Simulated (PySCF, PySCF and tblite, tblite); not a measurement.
# C5H6O: conformers and averaged spectra, part 2 of 3

PySCF and tblite. Atoms count from 0.

### 10 Shieldings, conformer 3: KT3/pcSseg-2

Job settings and geometry (Å):

```
{"job": {"xc": "KT3", "basis": "pcSseg-2", "kind": "nmr", "pop": false}, "charge": 0, "multiplicity": 1}
C      1.352054    -0.661586    -0.943349
C      1.326325     0.336980    -0.054863
C      0.124106     1.125346     0.329627
O      0.251766     2.285592     0.668064
C     -1.232434     0.514418     0.306686
C     -1.510258    -0.777141     0.511708
H      2.295608    -1.129964    -1.237169
H      0.442750    -1.024100    -1.429801
H      2.255726     0.726310     0.373672
H     -2.037851     1.251748     0.220521
H     -0.721984    -1.520016     0.661537
H     -2.544610    -1.128273     0.567338
```

Output:

```text
coarse grid: 10240 points
cycle   1  E = -273.4024381621  dE =  6.600e-01  |g| = 9.364e-01  |ddm| = 2.485e+00
cycle   2  E = -270.3938482814  dE =  3.009e+00  |g| = 2.807e+00  |ddm| = 4.123e+00
cycle   3  E = -273.3299848578  dE = -2.936e+00  |g| = 9.294e-01  |ddm| = 4.054e+00
cycle   4  E = -273.5678147968  dE = -2.378e-01  |g| = 2.781e-01  |ddm| = 7.296e-01
cycle   5  E = -273.5488558734  dE =  1.896e-02  |g| = 3.545e-01  |ddm| = 3.535e-01
cycle   6  E = -273.5859091504  dE = -3.705e-02  |g| = 4.804e-02  |ddm| = 3.069e-01
cycle   7  E = -273.5863202556  dE = -4.111e-04  |g| = 2.293e-02  |ddm| = 5.072e-02
cycle   8  E = -273.5864360629  dE = -1.158e-04  |g| = 6.508e-03  |ddm| = 2.089e-02
cycle   9  E = -273.5864477418  dE = -1.168e-05  |g| = 9.930e-04  |ddm| = 7.023e-03
cycle  10  E = -273.5864479536  dE = -2.118e-07  |g| = 2.747e-04  |ddm| = 1.227e-03
final grid: 99480 points
cycle  11  E = -273.5992213963  dE = -3.628e-04  |g| = 1.066e-02  |ddm| = 1.939e-01
cycle  12  E = -273.5990494130  dE =  1.720e-04  |g| = 3.050e-02  |ddm| = 3.285e-02
cycle  13  E = -273.5992392390  dE = -1.898e-04  |g| = 3.063e-03  |ddm| = 2.696e-02
cycle  14  E = -273.5992413004  dE = -2.061e-06  |g| = 1.481e-03  |ddm| = 3.320e-03
cycle  15  E = -273.5992417997  dE = -4.992e-07  |g| = 6.538e-04  |ddm| = 1.219e-03
cycle  16  E = -273.5992419106  dE = -1.110e-07  |g| = 1.300e-04  |ddm| = 6.977e-04
cycle  17  E = -273.5992419162  dE = -5.569e-09  |g| = 2.797e-05  |ddm| = 1.881e-04
cycle  18  E = -273.5992419164  dE = -1.918e-10  |g| = 9.424e-06  |ddm| = 2.433e-05
converged SCF energy = -273.5992419164

GIAO shielding tensors (ppm)
atom      isotropic    diamagn.    paramagn.     s11        s22        s33       span
  0 C       53.898     255.990    -202.091    -52.206     52.094    161.807    214.013
  1 C       43.973     256.825    -212.852    -56.686     58.765    129.841    186.527
  2 C       -6.663     248.836    -255.499    -80.362    -25.443     85.818    166.179
  3 O     -282.668     392.996    -675.664   -846.539   -328.846    327.382   1173.921
  4 C       43.848     256.776    -212.928    -56.684     58.620    129.608    186.292
  5 C       53.743     255.982    -202.239    -52.364     51.869    161.724    214.088
  6 H       25.422      29.131      -3.709     23.212     25.475     27.579      4.367
  7 H       25.358      34.390      -9.031     22.306     25.300     28.468      6.162
  8 H       25.072      30.252      -5.180     22.474     24.707     28.035      5.561
  9 H       25.064      30.239      -5.175     22.459     24.688     28.043      5.583
 10 H       25.337      34.385      -9.048     22.311     25.262     28.436      6.124
 11 H       25.416      29.122      -3.706     23.223     25.448     27.576      4.354
```

Wall time 57 s (1 thread of Arm Neoverse V1, shared host); peak memory 1 GiB.

In short: HOMO -6.02 eV, LUMO -2.87 eV; dipole 3.34 D.

### 11 Single-point energy, conformer 3: PBE0/def2-TZVP

The job, as its differences from that of step 10:

```diff
@@ -1,2 +1,2 @@
-{"job": {"xc": "KT3", "basis": "pcSseg-2", "kind": "nmr", "pop": false}, "charge": 0, "multiplicity": 1}
+{"job": {"xc": "PBE0", "basis": "def2-TZVP", "kind": "sp"}, "charge": 0, "multiplicity": 1}
 C      1.352054    -0.661586    -0.943349
```

Output:

```text
coarse grid: 10240 points
cycle   1  E = -268.9725858719  dE =  7.570e-01  |g| = 7.933e-01  |ddm| = 2.645e+00
cycle   2  E = -268.4913620004  dE =  4.812e-01  |g| = 1.723e+00  |ddm| = 3.346e+00
cycle   3  E = -269.0912200046  dE = -5.999e-01  |g| = 2.016e-01  |ddm| = 2.842e+00
cycle   4  E = -269.1003751085  dE = -9.155e-03  |g| = 7.754e-02  |ddm| = 2.045e-01
cycle   5  E = -269.1016048843  dE = -1.230e-03  |g| = 3.287e-02  |ddm| = 7.931e-02
cycle   6  E = -269.1018775654  dE = -2.727e-04  |g| = 7.222e-03  |ddm| = 2.746e-02
cycle   7  E = -269.1018900731  dE = -1.251e-05  |g| = 2.067e-03  |ddm| = 6.755e-03
cycle   8  E = -269.1018910505  dE = -9.774e-07  |g| = 4.980e-04  |ddm| = 2.971e-03
final grid: 99480 points
cycle   9  E = -269.0910947624  dE = -4.088e-05  |g| = 1.094e-02  |ddm| = 7.412e-02
cycle  10  E = -269.0910235406  dE =  7.122e-05  |g| = 2.197e-02  |ddm| = 2.107e-02
cycle  11  E = -269.0911180159  dE = -9.448e-05  |g| = 2.180e-03  |ddm| = 1.715e-02
cycle  12  E = -269.0911189899  dE = -9.740e-07  |g| = 3.087e-04  |ddm| = 2.399e-03
cycle  13  E = -269.0911190097  dE = -1.977e-08  |g| = 1.353e-04  |ddm| = 3.402e-04
cycle  14  E = -269.0911190135  dE = -3.802e-09  |g| = 5.329e-05  |ddm| = 1.220e-04
cycle  15  E = -269.0911190142  dE = -7.650e-10  |g| = 1.092e-05  |ddm| = 5.071e-05
converged SCF energy = -269.0911190142
```

It took 11 s on 1 thread of Arm Neoverse V1, shared host; peak memory 0.92 GiB.

Key values: HOMO -7.43 eV, LUMO -1.92 eV; dipole 3.42 D.

### 12 Couplings, conformer 1: B3LYP/pcJ-1

Job settings and geometry (Å):

```
{"job": {"xc": "B3LYP", "basis": "pcJ-1", "kind": "j"}, "charge": 0, "multiplicity": 1}
C     -2.427710     0.080560     0.496432
C     -1.342331     0.052899    -0.282545
C      0.022403     0.157122     0.305987
O      0.197109     0.259856     1.504059
C      1.161038     0.131830    -0.655042
C      2.421591     0.227972    -0.224082
H     -3.437933     0.007988     0.087689
H     -2.305733     0.178689     1.579600
H     -1.426725    -0.043373    -1.369770
H      0.932199     0.034918    -1.720981
H      2.612770     0.324798     0.849134
H      3.272417     0.213651    -0.909465
```

Output:

```text
coarse grid: 10240 points
cycle   1  E = -269.1280118021  dE =  7.086e-01  |g| = 8.562e-01  |ddm| = 2.964e+00
cycle   2  E = -268.5280794302  dE =  5.999e-01  |g| = 1.905e+00  |ddm| = 3.014e+00
cycle   3  E = -269.2607562603  dE = -7.327e-01  |g| = 2.191e-01  |ddm| = 2.485e+00
cycle   4  E = -269.2714310333  dE = -1.067e-02  |g| = 7.907e-02  |ddm| = 2.381e-01
cycle   5  E = -269.2728628662  dE = -1.432e-03  |g| = 1.433e-02  |ddm| = 6.177e-02
cycle   6  E = -269.2728957084  dE = -3.284e-05  |g| = 7.778e-03  |ddm| = 1.634e-02
cycle   7  E = -269.2729101517  dE = -1.444e-05  |g| = 2.517e-03  |ddm| = 7.843e-03
cycle   8  E = -269.2729115175  dE = -1.366e-06  |g| = 6.273e-04  |ddm| = 2.179e-03
final grid: 99480 points
cycle   9  E = -269.3324021303  dE = -1.198e-04  |g| = 6.460e-03  |ddm| = 2.126e-02
cycle  10  E = -269.3323843714  dE =  1.776e-05  |g| = 1.132e-02  |ddm| = 1.239e-02
cycle  11  E = -269.3324095584  dE = -2.519e-05  |g| = 2.385e-03  |ddm| = 1.028e-02
cycle  12  E = -269.3324105890  dE = -1.031e-06  |g| = 4.287e-04  |ddm| = 2.269e-03
cycle  13  E = -269.3324106177  dE = -2.874e-08  |g| = 2.286e-04  |ddm| = 3.800e-04
cycle  14  E = -269.3324106315  dE = -1.380e-08  |g| = 2.320e-05  |ddm| = 1.929e-04
cycle  15  E = -269.3324106316  dE = -9.851e-11  |g| = 1.130e-05  |ddm| = 2.734e-05
converged SCF energy = -269.3324106316

Indirect spin-spin couplings (Hz)
  i      j    bonds     total        FC       PSO       DSO        SD
  0 C    1 C    1     75.287    85.283   -10.142     0.146         -
  0 C    2 C    2     -0.031    -0.781     0.760    -0.010         -
  0 C    3 O    3     -3.369    -2.353    -1.026     0.009         -
  0 C    4 C    3      2.297     2.227     0.143    -0.073         -
  0 C    5 C    4      0.908     1.056    -0.077    -0.071         -
  0 C    6 H    1    170.039   169.548    -0.008     0.498         -
  0 C    7 H    1    172.364   171.935    -0.141     0.570         -
  0 C    8 H    2      0.023     1.805    -1.247    -0.535         -
  0 C    9 H    4      0.489     0.477     0.275    -0.263         -
  0 C   11 H    5      0.259     0.306     0.217    -0.263         -
  1 C    2 C    1     57.632    59.698    -2.352     0.286         -
  1 C    3 O    2     -2.262    -2.145    -0.151     0.034         -
  1 C    4 C    2     20.109    20.236    -0.151     0.024         -
  1 C    5 C    3      2.297     2.227     0.143    -0.073         -
  1 C    6 H    2      0.364     2.134    -1.264    -0.506         -
  1 C    7 H    2     -3.728    -1.701    -1.601    -0.427         -
  1 C    8 H    1    164.414   163.353     0.234     0.827         -
  1 C    9 H    3      0.720     0.679    -0.109     0.150         -
  1 C   10 H    4     -0.177    -0.159     0.256    -0.273         -
  1 C   11 H    4      0.682     0.674     0.282    -0.273         -
  2 C    3 O    1     33.411    14.176    19.321    -0.086         -
  2 C    4 C    1     57.592    59.657    -2.351     0.286         -
  2 C    5 C    2     -0.020    -0.770     0.759    -0.010         -
  2 C    6 H    3     11.642    11.629     0.422    -0.410         -
  2 C    7 H    3      7.303     7.475    -0.225     0.053         -
  2 C    8 H    2      7.751     8.176    -0.350    -0.075         -
  2 C    9 H    2      7.782     8.207    -0.349    -0.076         -
  2 C   10 H    3      7.321     7.494    -0.227     0.054         -
  2 C   11 H    3     11.658    11.646     0.422    -0.409         -
  3 O    4 C    2     -2.252    -2.142    -0.144     0.034         -
  3 O    5 C    3     -3.372    -2.356    -1.026     0.009         -
  3 O    7 H    4      0.191     0.509    -0.161    -0.157         -
  3 O    8 H    3     -1.632    -2.151     0.182     0.338         -
  3 O    9 H    3     -1.621    -2.142     0.183     0.338         -
  3 O   10 H    4      0.191     0.509    -0.161    -0.157         -
  4 C    5 C    1     75.305    85.299   -10.140     0.146         -
  4 C    6 H    4      0.679     0.670     0.282    -0.273         -
  4 C    7 H    4     -0.178    -0.161     0.256    -0.273         -
  4 C    8 H    3      0.723     0.682    -0.110     0.151         -
  4 C    9 H    1    164.427   163.365     0.234     0.827         -
  4 C   10 H    2     -3.741    -1.714    -1.601    -0.427         -
  4 C   11 H    2      0.373     2.141    -1.262    -0.507         -
  5 C    6 H    5      0.258     0.305     0.217    -0.264         -
  5 C    8 H    4      0.491     0.479     0.275    -0.263         -
  5 C    9 H    2      0.002     1.785    -1.248    -0.536         -
  5 C   10 H    1    172.354   171.924    -0.141     0.571         -
  5 C   11 H    1    170.042   169.548    -0.005     0.499         -
  6 H    7 H    2      2.937     2.785     3.667    -3.515         -
  6 H    8 H    3     10.952    11.371     0.291    -0.710         -
  6 H   11 H    6      0.241     0.321     0.816    -0.896         -
  7 H    8 H    3     18.152    18.705     2.622    -3.175         -
  8 H    9 H    4      0.230     0.074    -1.666     1.821         -
  9 H   10 H    3     18.137    18.690     2.624    -3.177         -
  9 H   11 H    3     10.967    11.387     0.289    -0.708         -
 10 H   11 H    2      3.008     2.857     3.667    -3.515         -
```

Run time: 24 s. Hardware: 1 thread of Arm Neoverse V1, shared host; peak memory 0.97 GiB.

In short: HOMO -7.20 eV, LUMO -2.46 eV; dipole 2.49 D.

### 13 Couplings, conformer 2: B3LYP/pcJ-1

Job settings and geometry (Å):

```
{"job": {"xc": "B3LYP", "basis": "pcJ-1", "kind": "j"}, "charge": 0, "multiplicity": 1}
C      2.193864     0.407708    -0.448555
C      0.981588    -0.148660    -0.376802
C      0.184169    -0.046790     0.878812
O      0.620153     0.526162     1.858660
C     -1.170250    -0.654233     0.934693
C     -1.784173    -1.328513    -0.043266
H      2.802980     0.352866    -1.353759
H      2.593049     0.936214     0.422796
H      0.562451    -0.679703    -1.234740
H     -1.662665    -0.502607     1.900017
H     -1.323871    -1.503577    -1.019154
H     -2.786777    -1.739124     0.101743
```

Output:

```text
coarse grid: 10240 points
cycle   1  E = -269.1264005334  dE =  7.135e-01  |g| = 8.526e-01  |ddm| = 2.988e+00
cycle   2  E = -268.5351823418  dE =  5.912e-01  |g| = 1.886e+00  |ddm| = 3.061e+00
cycle   3  E = -269.2581723581  dE = -7.230e-01  |g| = 2.263e-01  |ddm| = 2.542e+00
cycle   4  E = -269.2694102289  dE = -1.124e-02  |g| = 8.859e-02  |ddm| = 2.479e-01
cycle   5  E = -269.2710453716  dE = -1.635e-03  |g| = 3.261e-02  |ddm| = 7.914e-02
cycle   6  E = -269.2712987309  dE = -2.534e-04  |g| = 8.564e-03  |ddm| = 2.870e-02
cycle   7  E = -269.2713158464  dE = -1.712e-05  |g| = 2.583e-03  |ddm| = 7.029e-03
cycle   8  E = -269.2713171732  dE = -1.327e-06  |g| = 8.276e-04  |ddm| = 2.404e-03
final grid: 99480 points
cycle   9  E = -269.3312475089  dE = -1.188e-04  |g| = 6.626e-03  |ddm| = 1.980e-02
cycle  10  E = -269.3312276430  dE =  1.987e-05  |g| = 1.174e-02  |ddm| = 1.279e-02
cycle  11  E = -269.3312553861  dE = -2.774e-05  |g| = 2.448e-03  |ddm| = 1.065e-02
cycle  12  E = -269.3312564895  dE = -1.103e-06  |g| = 5.155e-04  |ddm| = 2.375e-03
cycle  13  E = -269.3312565284  dE = -3.888e-08  |g| = 3.046e-04  |ddm| = 4.740e-04
cycle  14  E = -269.3312565520  dE = -2.363e-08  |g| = 3.029e-05  |ddm| = 2.309e-04
cycle  15  E = -269.3312565522  dE = -1.718e-10  |g| = 1.387e-05  |ddm| = 3.399e-05
converged SCF energy = -269.3312565522

Indirect spin-spin couplings (Hz)
  i      j    bonds     total        FC       PSO       DSO        SD
  0 C    1 C    1     76.091    86.092   -10.150     0.150         -
  0 C    2 C    2      0.176    -0.487     0.671    -0.008         -
  0 C    3 O    3     -3.349    -2.490    -0.867     0.009         -
  0 C    4 C    3      1.535     1.319     0.293    -0.077         -
  0 C    5 C    4      0.507     0.594    -0.027    -0.059         -
  0 C    6 H    1    169.980   169.457     0.017     0.506         -
  0 C    7 H    1    172.631   172.183    -0.131     0.579         -
  0 C    8 H    2     -0.522     1.296    -1.307    -0.511         -
  0 C    9 H    4      0.979     0.996     0.343    -0.361         -
  1 C    2 C    1     57.645    59.696    -2.340     0.290         -
  1 C    3 O    2     -2.103    -2.015    -0.122     0.034         -
  1 C    4 C    2     17.999    17.865     0.122     0.011         -
  1 C    5 C    3      0.375     0.374    -0.018     0.018         -
  1 C    6 H    2      0.829     2.605    -1.279    -0.496         -
  1 C    7 H    2     -3.891    -1.860    -1.611    -0.421         -
  1 C    8 H    1    164.004   162.879     0.258     0.868         -
  1 C    9 H    3      3.330     3.339     0.412    -0.421         -
  1 C   11 H    4     -0.412    -0.407     0.272    -0.277         -
  2 C    3 O    1     32.975    13.231    19.826    -0.082         -
  2 C    4 C    1     58.244    60.433    -2.474     0.285         -
  2 C    5 C    2      1.729     1.143     0.595    -0.009         -
  2 C    6 H    3     11.468    11.469     0.410    -0.411         -
  2 C    7 H    3      7.012     7.204    -0.245     0.053         -
  2 C    8 H    2      7.546     7.939    -0.320    -0.073         -
  2 C    9 H    2      0.568     1.050    -0.414    -0.068         -
  2 C   10 H    3      6.984     7.037    -0.146     0.093         -
  2 C   11 H    3     13.226    13.243     0.357    -0.374         -
  3 O    4 C    2     -5.344    -4.829    -0.544     0.029         -
  3 O    5 C    3     -4.030    -2.089    -2.003     0.062         -
  3 O    7 H    4      0.153     0.465    -0.152    -0.159         -
  3 O    8 H    3     -1.483    -2.084     0.265     0.336         -
  3 O    9 H    3     -1.492    -1.688     0.186     0.010         -
  3 O   10 H    4      0.530     0.635    -0.316     0.211         -
  3 O   11 H    4      0.265     0.371    -0.313     0.207         -
  4 C    5 C    1     71.698    81.754   -10.201     0.144         -
  4 C    6 H    4      1.095     1.077     0.316    -0.298         -
  4 C    8 H    3     -1.079    -0.908    -0.215     0.044         -
  4 C    9 H    1    168.640   167.878    -0.069     0.832         -
  4 C   10 H    2     -2.154    -0.246    -1.431    -0.477         -
  4 C   11 H    2     -0.931     0.872    -1.314    -0.489         -
  5 C    7 H    5      0.283     0.293     0.251    -0.260         -
  5 C    8 H    4      1.197     1.336    -0.385     0.246         -
  5 C    9 H    2      0.454     2.172    -1.193    -0.525         -
  5 C   10 H    1    165.340   164.672     0.106     0.563         -
  5 C   11 H    1    171.042   170.424     0.120     0.499         -
  6 H    7 H    2      3.308     3.154     3.655    -3.501         -
  6 H    8 H    3     11.113    11.533     0.200    -0.619         -
  6 H    9 H    5      0.854     0.944     1.244    -1.334         -
  7 H    8 H    3     17.994    18.543     2.591    -3.141         -
  7 H    9 H    5      0.250     0.348     0.999    -1.096         -
  8 H    9 H    4     -0.277    -0.174     1.587    -1.690         -
  8 H   10 H    5     -0.297    -0.594    -2.937     3.235         -
  9 H   10 H    3     20.056    20.573     2.631    -3.147         -
  9 H   11 H    3     12.677    13.083     0.213    -0.619         -
 10 H   11 H    2      0.468     0.279     3.560    -3.371         -
```

Run time: 24 s. Hardware: 1 thread of Arm Neoverse V1, shared host; peak memory 0.97 GiB.

In short: HOMO -7.23 eV, LUMO -2.32 eV; dipole 3.06 D.

[end of part 2 of 3]
